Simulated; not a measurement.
Starting geometry of a relaxation: [hydrogen cyanide]+ (intended: bonds C1–N2, C1–H3), positions of C1 and N2 exchanged.

```xyz
3

C      1.1110     0.0167     0.0000
N     -0.0263    -0.0004     0.0000
H     -1.0846    -0.0163     0.0000
```
Charge +1, spin multiplicity 2.

The numbers are results of frozen-core MP2/def2-TZVP, unrestricted, not measurements.

After 4 energy evaluations the energy has fallen by 2.48 kcal/mol and it keeps the bonding that the shown geometry already has, which is not the intended one. The end point (C∞v): minimum.

Final geometry:
```xyz
3

C      1.0791     0.0162     0.0000
N     -0.0306    -0.0005     0.0000
H     -1.0485    -0.0158     0.0000
```

The intended structure (bonds C1–N2, C1–H3) lies 19.7 kcal/mol higher at this level. <S²> of the reference determinant is 0.97 against 0.75 for a pure state. Bonds are judged by distance (1.2 times the sum of covalent radii, 1.32 for bridging hydrogen, 1.5 where pieces are held stiffly; atoms across a flat four-ring of two O, N, S or halogen bridges, and doubly bridged s-block atoms, are not joined).
